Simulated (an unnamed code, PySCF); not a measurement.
Noncovalent pair: CH2O (SMILES C=O) (first 4 atoms) with CH2O (SMILES C=O); geometry from B3LYP-D3(BJ)/def2-TZVP, rigid monomers moved along the line of their centres of mass till C1···O6 is 3.08 Å.
(charge 0, multiplicity 1):
```xyz
8

C      0.434    -0.154    -0.140
O     -0.145     0.898    -0.222
H     -0.100    -1.121    -0.140
H      1.536    -0.216    -0.081
C     -0.066     0.544     3.262
O      0.501    -0.462     2.927
H     -0.230     0.784     4.328
H     -0.444     1.268     2.518
```

Counterpoise-corrected where a basis set is named; no monomer relaxation.

Cores are frozen in the correlated methods. CBS: X⁻³ extrapolation of the correlation energy, Hartree–Fock from the larger set.

Programs: the unnamed code with Gaussian orbitals; PySCF for the dispersion terms.

PBE/def2-TZVPPD gives -3.04 kcal/mol for the interaction energy.

**Question.** Where do these levels fall relative to PBE: PBE-D3(BJ)/def2-TZVPPD, r2SCAN/def2-TZVPPD, B3LYP/def2-TZVPPD, wB97M-V/def2-TZVPPD, MP2/CBS(aug-cc-pVDZ, aug-cc-pVTZ), MP2/CBS(aug-cc-pVDZ, aug-cc-pVTZ) + ΔCCSD(T)/aug-cc-pVDZ.

**Answer.** PBE-D3(BJ)/def2-TZVPPD -0.83; r2SCAN/def2-TZVPPD -0.59; B3LYP/def2-TZVPPD 0.47; wB97M-V/def2-TZVPPD -0.70; MP2/CBS(aug-cc-pVDZ, aug-cc-pVTZ) -0.55; MP2/CBS(aug-cc-pVDZ, aug-cc-pVTZ) + ΔCCSD(T)/aug-cc-pVDZ -0.60 kcal/mol. 1 of 6 lie above PBE; the widest gap is to PBE-D3(BJ)/def2-TZVPPD.
